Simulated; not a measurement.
`CC/C(O)=C/F` + NH₃ → `NC/C(O)=C\F` + CH₄  (substitution at a C–C bond)

Isolated molecules relaxed with PBE0-D4/def2-TZVP; ΔE leaves out vibrations. CCSD(T)/CBS adds triple-zeta CCSD(T) − MP2 to the extrapolated MP2 energy (def2 sets, frozen cores). This one scheme is used for every species. Double bonds are as drawn, so ΔE can hold a change between cis and trans. Functionals use def2-TZVPP. One conformer a species, not always the lowest.

| level | ΔE (kJ/mol) |
| --- | --- |
| PBE-D4 | 23.9 |
| PBE0-D4 | 26.6 |
| ωB97X-V | 27.1 |
| ωB97M-V | 28.1 |
| PBE0 | 26.1 |
| HF/def2-TZVPP | 32.9 |
| MP2/def2-TZVPP | 33.6 |
| HF/def2-QZVPP | 34.4 |

Q: What does CCSD(T)/CBS give? (Best estimate.)

A: Computed: +34.6 kJ/mol. The listed levels differ from it by -10.7, -8.0, -7.5, -6.5, -8.5, -1.7, -1.0, -0.2 kJ/mol.

Largest T1 diagnostic among the species: 0.012.

CCSD(T)/CBS has its own doubt, a few kJ/mol and more with outer-core shells, so smaller differences from it don't rank the levels.

Wall-clock times of runs on species here (4 to 13 atoms): B97M-V/def2-TZVPP single point (3 runs), 1 to 6 s each; CCSD(T)/def2-TZVPP single point (4 runs), 0.55 s to 4.6 min each. They ran on 2 to 4 threads of AMD EPYC 7R13 or Arm Neoverse V2 (where recorded). Some hosts were shared with other jobs. The program was a development build.
